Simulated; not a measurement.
We consider bcc Na, described by r²SCAN (PAW).

Numerical settings: plane-wave cutoff 600 eV, 22×22×22 k mesh, Fermi–Dirac smearing of the program's default width, scalar-relativistic PAW data made under PBE.

Computed at the level's own relaxed cell.

Hill averages of the elastic tensor: K = 7.7 GPa, G = 3.1 GPa. Volume 37.629 Å³/atom, mean atomic mass 22.990 u.

### Question
Work out the density, the sound velocities of a polycrystal and the elastic Debye temperature at this level.

### Answer
ρ = 1.66054 × 22.990/37.629 = 1.015 g/cm³. v_l = √[(K + 4G/3)/ρ] = 3.414 km/s and v_t = √(G/ρ) = 1.748 km/s. The mean follows from 3/v_m³ = 1/v_l³ + 2/v_t³: v_m = 1.958 km/s. Θ_D = (ħ/k_B) v_m (6π²/V)^(1/3) = 76.38 K Å s/km × 1.958 × 1.1632 Å⁻¹ = 174 K, counting all atoms of the cell.
